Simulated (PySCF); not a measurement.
**SiH2F− (SMILES F[SiH2-]) at BCCD(T)/STO-3G**

Aim: the energy change on altering one bond length of SiH2F− at BCCD(T)/STO-3G, from 2 runs. Input form: a Python script.

Program for the calculation: PySCF 2.14.0.

9 further runs of the same task are left out: 9 set aside as unsound or not needed.

### Step 1. The structure to begin with

SiH2F−: 4 atoms, total charge -1, spin state singlet. SMILES: `F[SiH2-]`. Geometry: relaxed at GFN2-xTB.

Bond lengths: F1–Si2 1.722 Å, Si2–H3 1.529 Å, Si2–H4 1.529 Å. Angles: F1–Si2–H3 96.1°, F1–Si2–H4 96.1°, H3–Si2–H4 99.3°.

### Step 2. The energy at BCCD(T)/STO-3G

File input.xyz:

```xyz
4

F      1.224230     0.690850    -0.383870
Si    -0.114010    -0.391590    -0.440070
H     -1.185360     0.658330    -0.143280
H      0.075140    -0.957590     0.967210
```

File calc.py:

```python
from pyscf import gto, scf, cc
from pyscf.cc.bccd import bccd_kernel_

molecule = gto.M(
    atom='input.xyz',
    basis='sto-3g',
    charge=-1,
    spin=0,
    max_memory=1860,
    verbose=3,
)

myscf = scf.RHF(molecule)
myscf.conv_tol = 1e-10
myscf.kernel()
if not myscf.converged:
    myscf = myscf.newton().run(myscf.mo_coeff, myscf.mo_occ)

mycc = cc.CCSD(myscf, frozen=6).run()
mycc = bccd_kernel_(mycc, diis=True)
e_t = mycc.ccsd_t()
e_tot = mycc.e_tot + e_t
print('E = %.10f Eh' % e_tot)
```

Command:

```console
OMP_NUM_THREADS=1 python calc.py
```

Log:

```text
converged SCF energy = -384.588154820772
E(CCSD) = -384.6500684921707  E_corr = -0.06191367139840807
BCCD loop starts.

******** <class 'pyscf.cc.ccsd.CCSD'> ********
CC2 = 0
CCSD nocc = 7, nmo = 10
frozen orbitals 6
max_cycle = 50
direct = 0
conv_tol = 1e-07
conv_tol_normt = 1e-05
diis_space = 6
diis_start_cycle = 0
diis_start_energy_diff = 1e+09
Init E_corr(CCSD) = -0.0614509194250569
cycle = 1  E_corr(CCSD) = -0.0653177617268243  dE = -0.0038668423  norm(t1,t2) = 0.0328187
cycle = 2  E_corr(CCSD) = -0.0642237250264753  dE = 0.0010940367  norm(t1,t2) = 0.00663761
cycle = 3  E_corr(CCSD) = -0.0642235581130214  dE = 1.66913454e-07  norm(t1,t2) = 0.00321607
cycle = 4  E_corr(CCSD) = -0.0640140651335982  dE = 0.000209492979  norm(t1,t2) = 0.00119081
cycle = 5  E_corr(CCSD) = -0.0639937837758302  dE = 2.02813578e-05  norm(t1,t2) = 0.000235032
cycle = 6  E_corr(CCSD) = -0.0639887410454842  dE = 5.04273035e-06  norm(t1,t2) = 9.04447e-05
cycle = 7  E_corr(CCSD) = -0.0639893441135321  dE = -6.03068048e-07  norm(t1,t2) = 2.68626e-05
cycle = 8  E_corr(CCSD) = -0.0639893097254955  dE = 3.43880366e-08  norm(t1,t2) = 5.47622e-06
CCSD converged
E(CCSD) = -384.6498091246765  E_corr = -0.06398930972549546
BCC iter:    0  E:    -384.649809124676  dE:    2.594e-04  |t1|:    4.424e-03

******** <class 'pyscf.cc.ccsd.CCSD'> ********
CC2 = 0
CCSD nocc = 7, nmo = 10
frozen orbitals 6
max_cycle = 50
direct = 0
conv_tol = 1e-07
conv_tol_normt = 1e-05
diis_space = 6
diis_start_cycle = 0
diis_start_energy_diff = 1e+09
Init E_corr(CCSD) = -0.0637640220936558
cycle = 1  E_corr(CCSD) = -0.0634007434442808  dE = 0.000363278649  norm(t1,t2) = 0.00394132
cycle = 2  E_corr(CCSD) = -0.0635229775015753  dE = -0.000122234057  norm(t1,t2) = 0.000700549
cycle = 3  E_corr(CCSD) = -0.0635273847319719  dE = -4.4072304e-06  norm(t1,t2) = 0.000317178
cycle = 4  E_corr(CCSD) = -0.0635481360633754  dE = -2.07513314e-05  norm(t1,t2) = 0.00010553
cycle = 5  E_corr(CCSD) = -0.0635495362999849  dE = -1.40023661e-06  norm(t1,t2) = 1.48845e-05
cycle = 6  E_corr(CCSD) = -0.0635498650784242  dE = -3.28778439e-07  norm(t1,t2) = 5.15847e-06
cycle = 7  E_corr(CCSD) = -0.0635498521956359  dE = 1.28827883e-08  norm(t1,t2) = 1.6091e-06
CCSD converged
E(CCSD) = -384.6498358544196  E_corr = -0.06354985219563591
BCC iter:    1  E:    -384.649835854420  dE:   -2.673e-05  |t1|:    1.775e-04

******** <class 'pyscf.cc.ccsd.CCSD'> ********
CC2 = 0
CCSD nocc = 7, nmo = 10
frozen orbitals 6
max_cycle = 50
direct = 0
conv_tol = 1e-07
conv_tol_normt = 1e-05
diis_space = 6
diis_start_cycle = 0
diis_start_energy_diff = 1e+09
Init E_corr(CCSD) = -0.0635568714353099
cycle = 1  E_corr(CCSD) = -0.0635706925405375  dE = -1.38211052e-05  norm(t1,t2) = 0.000152509
cycle = 2  E_corr(CCSD) = -0.0635658321875986  dE = 4.86035294e-06  norm(t1,t2) = 2.75953e-05
cycle = 3  E_corr(CCSD) = -0.0635658111317779  dE = 2.10558207e-08  norm(t1,t2) = 1.34188e-05
cycle = 4  E_corr(CCSD) = -0.0635650414974843  dE = 7.69634294e-07  norm(t1,t2) = 4.60667e-06
cycle = 5  E_corr(CCSD) = -0.0635650058367965  dE = 3.56606878e-08  norm(t1,t2) = 8.76196e-07
CCSD converged
E(CCSD) = -384.6498347799634  E_corr = -0.06356500583679653
BCC iter:    2  E:    -384.649834779963  dE:    1.074e-06  |t1|:    3.334e-06
CCSD(T) correction = -0.00117528932251121
E = -384.6510100693 Eh
```

Wall time 0.7 s (1 thread of Arm Neoverse V2, shared host); peak memory 0.1 GiB.

### Step 3. The distorted shape, same level

File geometry.xyz:

```xyz
4

F      2.081299    -0.149075    -0.621299
Si     0.743059    -1.231515    -0.677499
H     -1.185360     0.658330    -0.143280
H      0.932209    -1.797515     0.729781
```

File run.py:

```python
from pyscf import gto, cc
from pyscf.cc.bccd import bccd_kernel_

mol = gto.Mole()
mol.atom = 'geometry.xyz'
mol.basis = 'sto-3g'
mol.charge = -1
mol.max_memory = 1860
mol.verbose = 3
mol.build()

mf = mol.RHF()
mf.conv_tol = 1e-10
mf.kernel()
if not mf.converged:
    mf = mf.newton().run(mf.mo_coeff, mf.mo_occ)

mycc = cc.CCSD(mf, frozen=6).run()
mycc = bccd_kernel_(mycc, diis=True)
e_t = mycc.ccsd_t()
e_final = mycc.e_tot + e_t
print('E = %.10f Eh' % e_final)
```

Command:

```console
OMP_NUM_THREADS=1 python run.py
```

Log:

```text
converged SCF energy = -384.416694608865
E(CCSD) = -384.5134653974198  E_corr = -0.09677078855498168
BCCD loop starts.

[... 24 lines left out ...]
CCSD converged
[... 26 lines left out ...]
CCSD converged
[... 23 lines left out ...]
CCSD converged
[... 3 lines left out ...]
******** <class 'pyscf.cc.ccsd.CCSD'> ********
CC2 = 0
CCSD nocc = 7, nmo = 10
frozen orbitals 6
max_cycle = 50
direct = 0
conv_tol = 1e-07
conv_tol_normt = 1e-05
diis_space = 6
diis_start_cycle = 0
diis_start_energy_diff = 1e+09
Init E_corr(CCSD) = -0.11587623244151
cycle = 1  E_corr(CCSD) = -0.115874211503261  dE = 2.02093825e-06  norm(t1,t2) = 9.0658e-05
cycle = 2  E_corr(CCSD) = -0.115876132568994  dE = -1.92106573e-06  norm(t1,t2) = 3.64831e-05
cycle = 3  E_corr(CCSD) = -0.1158747947867  dE = 1.33778229e-06  norm(t1,t2) = 2.55659e-05
cycle = 4  E_corr(CCSD) = -0.115874944679374  dE = -1.49892674e-07  norm(t1,t2) = 5.29476e-06
cycle = 5  E_corr(CCSD) = -0.115874857291911  dE = 8.73874629e-08  norm(t1,t2) = 1.93515e-06
CCSD converged
E(CCSD) = -384.5127965655387  E_corr = -0.1158748572919113
BCC iter:    3  E:    -384.512796565539  dE:    1.215e-06  |t1|:    6.985e-06
CCSD(T) correction = -0.00353111670502966
E = -384.5163276822 Eh
```

Wall time 0.88 s (1 thread of Arm Neoverse V2, shared host); peak memory 0.12 GiB.

### Step 4. Summary of results

Level: BCCD(T)/STO-3G, 6 core orbitals frozen.

| quantity | value |
| --- | --- |
| first shape: total energy | -384.65101 Eh |
| first shape: correlation energy (6 core orbitals frozen) | -62.9 mEh |
| first shape: (T) correction | -1.18 mEh |
| distorted shape: total energy | -384.51633 Eh |
| distorted shape: correlation energy (6 core orbitals frozen) | -99.6 mEh |
| distorted shape: (T) correction | -3.53 mEh |
| energy change with the Si2–H3 bond stretched from 1.529 to 2.752 Å | 3.665 eV |

What this shows: With the Si2–H3 bond stretched from 1.529 to 2.752 Å the energy rises by 3.66 eV (85 kcal/mol). The first shape isn't relaxed at this level, so the change isn't measured from a minimum. The minimal basis adds a large error of its own. The triples (first shape) make up 1.9 % of the correlation energy. The triples (distorted shape) make up 3.5 % of the correlation energy.
